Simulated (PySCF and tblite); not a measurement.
Values are calculated unless marked as measured or tabulated.
C₄H₈, numbered as in [CH2:1]=[CH:2][CH2:3][CH3:4]. The ensemble was built from 90 distance-geometry starts (ETKDG and KDG, MMFF94s, GFN2-xTB) and rests on PBE0-D3(BJ)/def2-SVP geometries. Weights use PBE0-D3(BJ)/def2-TZVP (IEF-PCM, chloroform) energies plus GFN2-xTB zero-point and thermal terms (modes under about 100 cm⁻¹ blended into free rotors). Symmetry numbers and mirror images are counted. Conformers within 3 kcal/mol (GFN2-xTB free energy) were kept, 8 at most. GIAO shieldings: WP04/pcSseg-1 (IEF-PCM, chloroform). Shifts are against TMS (¹H), TMS (¹³C) at the same level. Run with PySCF (density fitting) and tblite.

Torsions listed: C1–C2–C3–C4. Of a mirror pair one member is shown.

```json
{"conformer": "1", "shape": "0°", "point group": "Cs", "mirror pair": "no", "ΔE(DFT)": "0.00", "Δ(G−E) at 323.15 K": "0.00", "δ C4 (ppm)": "13.4"}
{"conformer": "2", "shape": "-120°", "point group": "C1", "mirror pair": "yes", "ΔE(DFT)": "0.08", "Δ(G−E) at 323.15 K": "-0.18", "δ C4 (ppm)": "18.4"}
```

Energies in kcal/mol; the thermal term leaves out symmetry numbers and mirror images.

Problem. Work out the weights at 323.15 K and the ¹³C shift of C4 under fast exchange.

Solution. RT = 0.642 kcal/mol. Each conformer gets RT ln(σ/g), with σ the rotational symmetry number and g = 2 for a mirror pair: 1: σ = 1, g = 1, G = 0.00 + 0.00 + 0.00 = 0.00, 0.55 above the lowest, exp(−ΔG/RT) = 0.427; 2: σ = 1, g = 2, G = 0.08 − 0.18 − 0.45 = -0.55, 0.00 above the lowest, exp(−ΔG/RT) = 1.000. The sum is 1.427, so the weights are 30.0, 70.0 %. The averaged shift is 16.9 ppm. At 298.15 K it is 16.9 ppm. At 298.15 K the leading conformer alone gives 18.4 ppm and bare DFT energies give 15.7 ppm.

Cost: the calculation behind this (12 atoms in its input) took 47 s on one thread of Arm Neoverse V2. The host was shared with other jobs.
